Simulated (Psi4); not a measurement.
# NS (Mononitrogen monosulfide) at UMP2/def2-TZVP (density fitting, density fitting for correlation, sweep point 8), part 2 of 2

Psi4 1.11. The steps go on from the part before.

**3. The quartet**

Input file job.inp:

```
memory 1600 mb

molecule m {
  0 4
  N      0.000000     0.000000    -0.011220
  S      0.000000     0.000000     1.474400
  units angstrom
  symmetry c1
}

set {
  basis           def2-TZVP
  reference       uhf
  puream          true
  scf_type        df
  num_frozen_docc 6
  maxiter         100
}

result, w = energy('mp2', return_wfn=True)
```

Launch:

```
$ psi4 job.inp job.out -n 1
```

job.out:

```text
Psi4 1.11 release

   => Loading Basis Set <=

    Name: DEF2-TZVP
    Role: ORBITAL
    Keyword: BASIS

         ---------------------------------------------------------
                                   SCF
                              UHF Reference
                        1 Threads,   1525 MiB Core
         ---------------------------------------------------------

  ==> Geometry <==

    Molecular point group: c1
    Full point group: C_inf_v

    Geometry (in Angstrom), charge = 0, multiplicity = 4:

       Center              X                  Y                   Z               Mass
    ------------   -----------------  -----------------  -----------------  -----------------
         N            0.000000000000     0.000000000000    -1.033131014450    14.003074004430
         S            0.000000000000     0.000000000000     0.452488985550    31.972071174400

  Running in c1 symmetry.

  Rotational constants: A = ************  B =      0.78435  C =      0.78435 [cm^-1]
  Rotational constants: A = ************  B =  23514.22550  C =  23514.22550 [MHz]
  Nuclear repulsion =   39.894352253631489

  Charge       = 0
  Multiplicity = 4
  Electrons    = 23
  Nalpha       = 13
  Nbeta        = 10

  ==> Algorithm <==

  SCF Algorithm Type is DF.
  DIIS enabled.
  MOM disabled.
  Fractional occupation disabled.
  Guess Type is SAD.
  Energy threshold   = 1.00e-08
  Density threshold  = 1.00e-08
  Integral threshold = 1.00e-12

  ==> Primary Basis <==

  Basis Set: DEF2-TZVP
    Blend: DEF2-TZVP
    Number of shells: 24
    Number of basis functions: 68
    Number of Cartesian functions: 78
    Spherical Harmonics?: true
    Max angular momentum: 3

   => Loading Basis Set <=

    Name: (DEF2-TZVP AUX)
    Role: JKFIT
    Keyword: DF_BASIS_SCF

  ==> Integral Setup <==

  DFHelper Memory: AOs need 0.008 GiB; user supplied 1.118 GiB.
  SCF_SUBTYPE=INCORE selected. In-core MEM_DF algorithm will be used.
  Using in-core AOs.

  ==> MemDFJK: Density-Fitted J/K Matrices <==

    J tasked:                   Yes
    K tasked:                   Yes
    wK tasked:                   No
    Memory [MiB]:              1144
    Algorithm:                 Core
    Schwarz Cutoff:           1E-12
    Mask sparsity (%):       0.2163
    Fitting Condition:        1E-10

   => Auxiliary Basis Set <=

  Basis Set: (DEF2-TZVP AUX)
    Blend: DEF2-UNIVERSAL-JKFIT
    Number of shells: 63
    Number of basis functions: 205
    Number of Cartesian functions: 248
    Spherical Harmonics?: true
    Max angular momentum: 4

  Minimum eigenvalue in the overlap matrix is 1.9370880964E-03.
  Reciprocal condition number of the overlap matrix is 4.4832761136E-04.
    Using symmetric orthogonalization.

  ==> Pre-Iterations <==

  SCF Guess: Superposition of Atomic Densities via on-the-fly atomic UHF (no occupation information).

   -------------------------
    Irrep   Nso     Nmo
   -------------------------
     A         68      68
   -------------------------
    Total      68      68
   -------------------------

  ==> Iterations <==

                           Total Energy        Delta E     RMS |[F,P]|

   @DF-UHF iter SAD:  -451.31641809433643   -4.51316e+02   0.00000e+00
   @DF-UHF iter   1:  -451.76849291353648   -4.52075e-01   4.37155e-03 DIIS/ADIIS
   @DF-UHF iter   2:  -451.81792866551496   -4.94358e-02   3.16798e-03 DIIS/ADIIS
   @DF-UHF iter   3:  -451.84073745923388   -2.28088e-02   1.01750e-03 DIIS/ADIIS
   @DF-UHF iter   4:  -451.84767337174333   -6.93591e-03   4.90374e-04 DIIS/ADIIS
   @DF-UHF iter   5:  -451.84979848111431   -2.12511e-03   2.52615e-04 DIIS/ADIIS
   @DF-UHF iter   6:  -451.85060697100027   -8.08490e-04   1.01138e-04 DIIS/ADIIS
   @DF-UHF iter   7:  -451.85072237898254   -1.15408e-04   2.17923e-05 DIIS
   @DF-UHF iter   8:  -451.85072714012705   -4.76114e-06   1.03515e-05 DIIS
   @DF-UHF iter   9:  -451.85072862295488   -1.48283e-06   4.41400e-06 DIIS
   @DF-UHF iter  10:  -451.85072894584391   -3.22889e-07   2.11330e-06 DIIS
   @DF-UHF iter  11:  -451.85072901718831   -7.13444e-08   5.04377e-07 DIIS
   @DF-UHF iter  12:  -451.85072902135232   -4.16401e-09   1.22907e-07 DIIS
   @DF-UHF iter  13:  -451.85072902144725   -9.49285e-11   4.11522e-08 DIIS
   @DF-UHF iter  14:  -451.85072902145782   -1.05729e-11   1.67130e-08 DIIS
   @DF-UHF iter  15:  -451.85072902145987   -2.04636e-12   3.16915e-09 DIIS
  Energy and wave function converged.

  ==> Post-Iterations <==

   @Spin Contamination Metric:   6.730049349E-02
   @S^2 Expected:                3.750000000E+00
   @S^2 Observed:                3.817300493E+00
   @S   Expected:                1.500000000E+00
   @S   Observed:                1.500000000E+00

    Orbital Energies [Eh]
    ---------------------

    Alpha Occupied:

       1A    -92.015162     2A    -15.699573     3A     -9.015370
       4A     -6.700077     5A     -6.700077     6A     -6.699773
       7A     -1.320157     8A     -0.921411     9A     -0.665415
      10A     -0.648647    11A     -0.648647    12A     -0.376516
      13A     -0.376516

    Alpha Virtual:

      14A      0.179344    15A      0.358456    16A      0.384251
      17A      0.390134    18A      0.390134    19A      0.486234
      20A      0.486234    21A      0.492452    22A      0.492452
      23A      0.508652    24A      0.598880    25A      0.598880
      26A      0.782812    27A      1.040052    28A      1.196709
      29A      1.196709    30A      1.473707    31A      1.473707
      32A      1.511027    33A      1.740431    34A      1.740431
      35A      1.777274    36A      1.777274    37A      1.904320
      38A      1.904320    39A      1.948451    40A      2.013086
      41A      2.013086    42A      2.047996    43A      2.047996
      44A      2.077511    45A      2.131222    46A      2.214126
      47A      2.214126    48A      2.679113    49A      2.679113
      50A      2.742852    51A      3.190105    52A      4.178260
      53A      4.178260    54A      4.308710    55A      4.308710
      56A      4.590392    57A      4.590392    58A      4.797814
      59A      4.797814    60A      4.890411    61A      5.153053
      62A      5.153053    63A      5.462395    64A      9.484522
      65A      9.484522    66A      9.932375    67A     20.606664
      68A     32.571370

    Beta Occupied:

       1A    -92.003800     2A    -15.620577     3A     -9.004956
       4A     -6.683970     5A     -6.676970     6A     -6.676970
       7A     -1.149457     8A     -0.633559     9A     -0.444904
      10A     -0.444904

    Beta Virtual:

      11A     -0.046682    12A      0.098141    13A      0.098141
      14A      0.213959    15A      0.387065    16A      0.411706
      17A      0.411706    18A      0.468928    19A      0.549835
      20A      0.549835    21A      0.567458    22A      0.567458
      23A      0.574105    24A      0.695383    25A      0.695383
      26A      0.818073    27A      1.121794    28A      1.281700
      29A      1.281700    30A      1.559628    31A      1.559628
      32A      1.578227    33A      1.766694    34A      1.766694
      35A      1.806017    36A      1.806017    37A      1.945094
      38A      1.945094    39A      1.981786    40A      2.056747
      41A      2.056747    42A      2.089547    43A      2.089547
      44A      2.153759    45A      2.247819    46A      2.311176
      47A      2.311176    48A      2.741884    49A      2.741884
      50A      2.773064    51A      3.250977    52A      4.252325
      53A      4.252325    54A      4.375453    55A      4.375453
      56A      4.668105    57A      4.668105    58A      4.939496
      59A      4.939496    60A      4.983233    61A      5.273329
      62A      5.273329    63A      5.561715    64A      9.506025
      65A      9.506025    66A      9.946815    67A     20.621777
      68A     32.625198

    Final Occupation by Irrep:
              A
    DOCC [    10 ]
    SOCC [     3 ]
    NA   [    13 ]
    NB   [    10 ]

  @DF-UHF Final Energy:  -451.85072902145987

   => Energetics <=

    Nuclear Repulsion Energy =             39.8943522536314887
    One-Electron Energy =                -702.3627527534204091
    Two-Electron Energy =                 210.6176714783290436
    Total Energy =                       -451.8507290214598697

  UHF NO Occupations:
  HONO-2 :   11  A 1.0000000
  HONO-1 :   12  A 1.0000000
  HONO-0 :   13  A 1.0000000
  LUNO+0 :   14  A 0.0153034
  LUNO+1 :   15  A 0.0153034
  LUNO+2 :   16  A 0.0021655
  LUNO+3 :   17  A 0.0011101

Computation Completed

Properties will be evaluated at   0.000000,   0.000000,   0.000000 [a0]

Properties computed using the SCF density matrix

 Multipole Moments:

 ------------------------------------------------------------------------------------
     Multipole            Electronic (a.u.)      Nuclear  (a.u.)        Total (a.u.)
 ------------------------------------------------------------------------------------

 L = 1.  Multiply by 2.5417464519 to convert [e a0] to [Debye]
 Dipole X            :          0.0000000            0.0000000            0.0000000
 Dipole Y            :          0.0000000            0.0000000            0.0000000
 Dipole Z            :         -0.1703982            0.0149414           -0.1554568
 Magnitude           :                                                    0.1554568

 ------------------------------------------------------------------------------------

	total time  =          1 seconds =       0.02 minutes

  //>>>>>>>>>>>>>>>>>>>>>>>>>>>>>>>>>>>//
  //               DFMP2               //
  //<<<<<<<<<<<<<<<<<<<<<<<<<<<<<<<<<<<//

   => Loading Basis Set <=

    Name: (DEF2-TZVP AUX)
    Role: RIFIT
    Keyword: DF_BASIS_MP2

	 --------------------------------------------------------
	                          DF-MP2
	      2nd-Order Density-Fitted Moller-Plesset Theory
	              UMP2 Wavefunction,   1 Threads

	 --------------------------------------------------------

	 --------------------------------------------------------
	                 NBF =    68, NAUX =   189
	 --------------------------------------------------------
	   CLASS    FOCC     OCC    AOCC    AVIR     VIR    FVIR
	   ALPHA       6      13       7      55      55       0
	    BETA       6      10       4      58      58       0
	 --------------------------------------------------------

	-----------------------------------------------------------
	 ==================> DF-MP2 Energies <====================
	-----------------------------------------------------------
	 Reference Energy          =    -451.8507290214598697 [Eh]
	 Singles Energy            =      -0.0000000000000000 [Eh]
	 Same-Spin Energy          =      -0.0811407721961185 [Eh]
	 Opposite-Spin Energy      =      -0.2088622101516282 [Eh]
	 Correlation Energy        =      -0.2900029823477467 [Eh]
	 Total Energy              =    -452.1407320038076136 [Eh]
	-----------------------------------------------------------
	 ================> DF-SCS-MP2 Energies <==================
	-----------------------------------------------------------
	 SCS Same-Spin Scale       =       0.3333333333333333 [-]
	 SCS Opposite-Spin Scale   =       1.2000000000000000 [-]
	 SCS Same-Spin Energy      =      -0.0270469240653728 [Eh]
	 SCS Opposite-Spin Energy  =      -0.2506346521819539 [Eh]
	 SCS Correlation Energy    =      -0.2776815762473267 [Eh]
	 SCS Total Energy          =    -452.1284105977072159 [Eh]
	-----------------------------------------------------------

	total time  =          0 seconds =       0.00 minutes

    Psi4 run time: 0:00:01.83
```

Wall time 3.9 s (1 thread of Intel Xeon at 2.70GHz, shared host); peak memory 0.2 GiB.

**4. Summary of results**

The summary covers parts 1 to 2.

Level: UMP2/def2-TZVP (density fitting, density fitting for correlation, sweep point 8), 6 core orbitals frozen.

```
                                                           quantity          value
                                              doublet: total energy  -452.28419 Eh
doublet: HOMO energy (Hartree–Fock orbitals) (highest over α and β)      -10.05 eV
 doublet: LUMO energy (Hartree–Fock orbitals) (lowest over α and β)        0.76 eV
               doublet: correlation energy (6 core orbitals frozen)     -340.2 mEh
                         doublet: ⟨S²⟩ of the reference determinant          0.819
                                              quartet: total energy  -452.14073 Eh
quartet: HOMO energy (Hartree–Fock orbitals) (highest over α and β)      -10.25 eV
 quartet: LUMO energy (Hartree–Fock orbitals) (lowest over α and β)       -1.27 eV
               quartet: correlation energy (6 core orbitals frozen)     -290.0 mEh
                         quartet: ⟨S²⟩ of the reference determinant          3.817
                   vertical energy of the quartet above the doublet       3.904 eV
```

**Reading.** At this shape the quartet lies 3.90 eV (377 kJ/mol) above the doublet.
